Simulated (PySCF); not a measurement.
**One shape, several levels: CCl2F (dichlorofluoromethyl radical)**

Wanted: a comparison of 3 runs (USVWN5/STO-3G, UMP2/STO-3G, UCCSD(T)/STO-3G) of CCl2F (dichlorofluoromethyl radical). The job is set up through a Python script.

Program for the calculation: PySCF 2.14.0.

2 further runs of the same task are left out: 2 set aside as unsound or not needed.

## 1. Starting point

CCl2F has 4 atoms, charge 0, and is taken as a doublet. As SMILES, `F[C](Cl)Cl`. The coordinates come from a PBE0-D4/def2-TZVP relaxation.

Bond lengths: F1–C2 1.320 Å, C2–Cl3 1.708 Å, C2–Cl4 1.708 Å. Angles: F1–C2–Cl3 113.5°, F1–C2–Cl4 113.5°, Cl3–C2–Cl4 117.7°.

## 2. A single-point energy at USVWN5/STO-3G (run 1)

File start.xyz:

```xyz
4

F      1.205900    -0.078500     0.647400
C     -0.037200     0.107600     0.242900
Cl    -0.933800    -1.339900     0.108000
Cl    -0.179400     1.250500    -1.018500
```

File job.py:

```python
from pyscf import gto, dft

system = gto.Mole()
system.atom = 'start.xyz'
system.verbose = 3
system.max_memory = 1860
system.spin = 1
system.charge = 0
system.basis = 'sto-3g'
system.build()

mf = dft.UKS(system, xc='svwn')
mf.grids.level = 5
mf.conv_tol = 1e-10
mf.kernel()
if not mf.converged:
    mf = mf.newton().run(mf.mo_coeff, mf.mo_occ)

e_final = mf.e_tot
print('E = %.10f Eh' % e_final)
```

The run is started by

```
OMP_NUM_THREADS=1 python job.py
```

Standard output:

```text
converged SCF energy = -1042.28778180074  <S^2> = 0.75084713  2S+1 = 2.000847
E = -1042.2877818007 Eh
```

Wall time 2.8 s (1 thread of Intel Xeon Platinum 8375C at 2.90GHz (Ice Lake), shared host); peak memory 0.15 GiB.

## 3. A single-point energy at UMP2/STO-3G (run 2)

File calc.py:

```python
from pyscf import gto, mp

molecule = gto.M(
    atom='''
F      2.278821    -0.148344     1.223409
C     -0.070298     0.203335     0.459014
Cl    -1.764626    -2.532044     0.204090
Cl    -0.339017     2.363103    -1.924686
''',
    max_memory=1860,
    basis='sto-3g',
    unit='bohr',
    verbose=3,
    charge=0,
    spin=1,
)

myscf = molecule.UHF()
myscf.conv_tol = 1e-10
myscf.kernel()
if not myscf.converged:
    myscf = myscf.newton().run(myscf.mo_coeff, myscf.mo_occ)

pt = mp.MP2(myscf, frozen=12).run()
energy = pt.e_tot
print('E(%s) = %.9f' % ('MP2', energy))
```

The run is started by

```
OMP_NUM_THREADS=1 python calc.py
```

Standard output:

```text
converged SCF energy = -1044.53621966222  <S^2> = 0.75768235  2S+1 = 2.0076677
E(UMP2) = -1044.61121314213  E_corr = -0.0749934799079881
E(SCS-UMP2) = -1044.61359509359  E_corr = -0.0773754313661674
E(MP2) = -1044.611213142
```

Run time: 0.7 s. Hardware: 1 thread of Intel Xeon Platinum 8375C at 2.90GHz (Ice Lake), shared host; peak memory 0.12 GiB.

## 4. The energy at UCCSD(T)/STO-3G (run 3)

File job.py:

```python
from pyscf import gto, scf, cc

mol = gto.M(
    atom='''
F      1.205900    -0.078500     0.647400
C     -0.037200     0.107600     0.242900
Cl    -0.933800    -1.339900     0.108000
Cl    -0.179400     1.250500    -1.018500
''',
    max_memory=1860,
    charge=0,
    verbose=3,
    spin=1,
    basis='sto-3g',
)

mf = scf.UHF(mol)
mf.conv_tol = 1e-10
mf.kernel()
if not mf.converged:
    mf = mf.newton().run(mf.mo_coeff, mf.mo_occ)

mycc = cc.CCSD(mf, frozen=12)
mycc.kernel()
e_t = mycc.ccsd_t()
etot = mycc.e_tot + e_t
print('E = %.10f Eh' % etot)
```

The run is started by

```
OMP_NUM_THREADS=1 python job.py
```

Standard output:

```text
converged SCF energy = -1044.53621965578  <S^2> = 0.75768235  2S+1 = 2.0076676
E(UCCSD) = -1044.630253484495  E_corr = -0.09403382871990325
UCCSD(T) correction = -0.00324539586885722
E = -1044.6334988804 Eh
```

Wall time 0.76 s (1 thread of Intel Xeon Platinum 8375C at 2.90GHz (Ice Lake), shared host); peak memory 0.11 GiB.

## 5. The series

| run | level | integration grid | frozen core orbitals | energy (Eh) | dipole moment (D) of the reference | HOMO energy (eV) | LUMO energy (eV) | wall time |
| --- | --- | --- | --- | --- | --- | --- | --- | --- |
| 1 | USVWN5/STO-3G | 5 | – | -1042.287782 | 1.19 | -2.46 | -0.96 | 2.8 s |
| 2 | UMP2/STO-3G | – | 12 | -1044.611213 | 0.81 | -9.20 | 5.59 | 0.7 s |
| 3 | UCCSD(T)/STO-3G | – | 12 | -1044.633499 | 0.81 | -9.20 | 5.59 | 0.76 s |

## 6. Outcome

| quantity | value |
| --- | --- |
| run 3: total energy | -1044.63350 Eh |
| run 3: dipole moment (Hartree–Fock density) | 0.81 D |
| run 3: HOMO energy (Hartree–Fock orbitals) (highest over α and β) | -9.20 eV |
| run 3: LUMO energy (Hartree–Fock orbitals) (lowest over α and β) | 5.59 eV |
| run 3: correlation energy (12 core orbitals frozen) | -97.3 mEh |
| run 3: (T) correction | -3.25 mEh |
| run 3: ⟨S²⟩ of the reference determinant | 0.758 |
| run 3: T1 diagnostic | 0.012 |

In words: In runs 1, 2, 3 the basis is minimal, so the values are rough. All runs together took 4.3 s, the longest 2.8 s.
